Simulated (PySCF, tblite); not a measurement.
aluminium trifluoride and formaldehyde

A gas-phase complex of aluminium trifluoride and formaldehyde; neutral, singlet. The structure comes from a short search (6 tight-binding starts) and was relaxed by PBE0-D3(BJ)/def2-SVPD; another way of binding may lie lower. Frequencies by PBE0-D3(BJ)/def2-SVPD show no clear imaginary mode.

```tsv
part	name	SMILES	atoms	charge	multiplicity
1	aluminium trifluoride	[F][Al]([F])[F]	1–4	0	1
2	formaldehyde	C=O	5–8	0	1
```

```
atom  part   x (Å)   y (Å)   z (Å)
  F1     1   0.373  -0.007   1.504
 Al2     1   0.282   0.143  -0.157
  F3     1   0.100  -1.226  -1.095
  F4     1  -0.426   1.562  -0.730
  C5     2   2.407   1.786  -0.975
  O6     2   2.111   0.674  -0.575
  H7     2   3.466   2.016  -1.183
  H8     2   1.625   2.552  -1.131
```

Contacts between parts, classed by geometry: Al2···O6 1.949 Å (bond).

The parts are joined by the bond Al2–O6, so these are energies of forming such bonds; deforming the relaxed parts to their shape in the adduct costs 5.8 kcal/mol, which the interaction energies leave out.

Interaction energies are complex less parts, with the parts frozen as they stand in it; counterpoise-corrected, in kcal/mol (PySCF).

Question: How strongly do the parts interact, level by level?

Answer: 
```tsv
level	interaction	superposition error removed
wB97M-D3(BJ)/def2-SVPD	-36.15	-1.50
PBE0-D3(BJ)/def2-SVPD	-36.58	-1.57
```

Question: What holds them together? Decompose the wB97M-D3(BJ)/def2-SVPD energy: frozen parts, their antisymmetrised product, then relaxation.

Answer: electrostatic -50.2, Pauli repulsion +44.0, orbital relaxation -29.8, dispersion correction -1.6 kcal/mol, which sum to the value before the counterpoise correction; the Pauli term holds the exchange-correlation of the frozen density too. Of the attraction, 61 % is electrostatic, 37 % is orbital relaxation, 2 % is dispersion correction.

The parts were also relaxed and run alone, at the levels used for the complex: shieldings by PBE0/pcSseg-2; core levels by delta-SCF with SCAN, pcX-2 on the ionised atom and pcseg-1 elsewhere, spin-free X2C (2p3/2 is the spin-free 2p value less a third of a first-order spin-orbit splitting).

Question: How do these values change when the complex forms?

Answer: 
```
                 property   alone  in the complex  change
   shielding of Al2 (ppm)   507.1           521.6   +14.6
    shielding of O6 (ppm)  -448.9          -260.9  +188.1
    F1 1s core level (eV)  693.00          691.57   -1.44
Al2 2p3/2 core level (eV)   83.72           81.82   -1.90
```

Run times (inputs of 8 atoms), on one thread of Intel Xeon 6975P-C: for example, PBE0/pcSseg-2 NMR shielding in PySCF, 27 s. The hosts were shared, so the times are rough.
